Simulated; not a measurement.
System: 1T (CdI2-type) HfSe2. Method: r²SCAN+rVV10 (PAW).

Run with plane-wave cutoff 560 eV, 12×12×6 k mesh (along the axes of the cell as run), Fermi–Dirac smearing 0.01 eV, scalar-relativistic PAW data made under PBE.

The cell is scaled about its equilibrium volume:

Shape and atoms are relaxed at each volume.

```csv
V (Å³/atom),P (GPa),direct gap at Γ (eV),smallest gap on the k mesh (eV),c (Å)
24.210,1.44,1.626,0.575,6.044
24.714,0.64,1.703,0.691,6.123
25.218,0.00,1.767,0.789,6.207
25.723,-0.50,1.778,0.830,6.297
26.227,-0.87,1.788,0.864,6.394
```

The fundamental gap (0.79 eV at the equilibrium volume, with added k points) lies elsewhere than Γ–Γ.

Note: the bulk modulus comes from volumes at which shape and atoms were relaxed.

Spin–orbit coupling is not included.

The program is a first-principles code.
